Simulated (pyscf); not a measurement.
Elimination: `[OH][Hf]([OH])([OH])[Cl]` -> `[OH2]` + `[O]=[Hf]([OH])[Cl]`

Gas phase, singlet surface, charge 0. Bonds broken: O1–Hf2, O3–H7. Bonds formed: O1–H7. Structures and frequencies: ωB97X-D3(BJ)/def2-SVP in PySCF.

Transition state (Å):

```xyz
8

O     -1.3992    -1.0793     0.3904
Hf     0.0997     0.1690    -0.5336
O      0.8986    -1.4208    -0.1131
O      0.6919     1.6299     0.5972
Cl    -0.0650     0.6385    -2.8724
H     -1.8623    -1.0943     1.2346
H     -0.3862    -1.6210     0.3659
H      1.2715     1.9432     1.2937
```

One imaginary mode, 1149i cm⁻¹; descent along it reached the two sides named, in the forms told below.

```
bond    change  reactant side (Å)  saddle  product side
------  ------  -----------------  ------  ------------
O1–Hf2  breaks              1.920   2.158         2.243
O3–H7   breaks              0.955   1.386           2.7
O1–H7    forms                4.0   1.149         0.970
```

Electronic energies relative to the reactant's lowest minimum found (kcal/mol):

| level | barrier | reaction energy | reverse barrier |
|---|---|---|---|
| ωB97X-D3(BJ)/def2-TZVP | 51.1 | +83.1 | -32.1 |
| PBE/def2-TZVP | 42.7 | +73.0 | -30.3 |
| r²SCAN/def2-TZVP | 46.8 | +79.5 | -32.6 |
| B3LYP-D3(BJ)/def2-TZVP | 49.5 | +79.7 | -30.2 |
| PBE0-D3(BJ)/def2-TZVP | 47.7 | +79.3 | -31.6 |
| M06-2X/def2-TZVP | 51.4 | +83.9 | -32.6 |
| ωB97M-D3(BJ)/def2-TZVP | 51.0 | +81.0 | -29.9 |
| HF/def2-TZVP | 66.5 | +90.0 | -23.5 |

With ωB97M-D3(BJ)/def2-TZVP energies and thermal terms (ideal gas, 1 atm, RRHO with modes under 100 cm⁻¹ raised to 100, one conformer, R ln 2 for chiral ones without a mode under 150 cm⁻¹), in kcal/mol:

| T (K) | ΔH‡ | ΔG‡ | ΔH | ΔG |
|---|---|---|---|---|
| 298 | 49.1 | 50.2 | +80.7 | +70.8 |
| 600 | 47.8 | 51.9 | +79.1 | +61.5 |
| 900 | 47.1 | 54.1 | +77.7 | +52.9 |
| 1200 | 46.6 | 56.5 | +76.3 | +44.9 |

On the product side the descent ends in an adduct with a Hf–O contact, 37.8 kcal/mol under the separated species and 5.7 kcal/mol under the saddle at ωB97X-D3(BJ)/def2-TZVP. At ωB97X-D3(BJ)/def2-TZVP, PBE, r²SCAN, B3LYP-D3(BJ), PBE0-D3(BJ), M06-2X, ωB97M-D3(BJ)/def2-TZVP, HF the saddle lies under the separated products, which points to a path from their complex (located at ωB97X-D3(BJ) alone), and parting the products costs more than the saddle. What is counted as broken (Hf–O) persists as a longer contact in the product adduct; parting that adduct is a step of its own. At the saddle there is also a short H–Hf contact that neither side keeps. This is the saddle that the search found; another between the same sides may lie lower. Elements past Kr carry the def2 core potentials, without spin-orbit coupling.
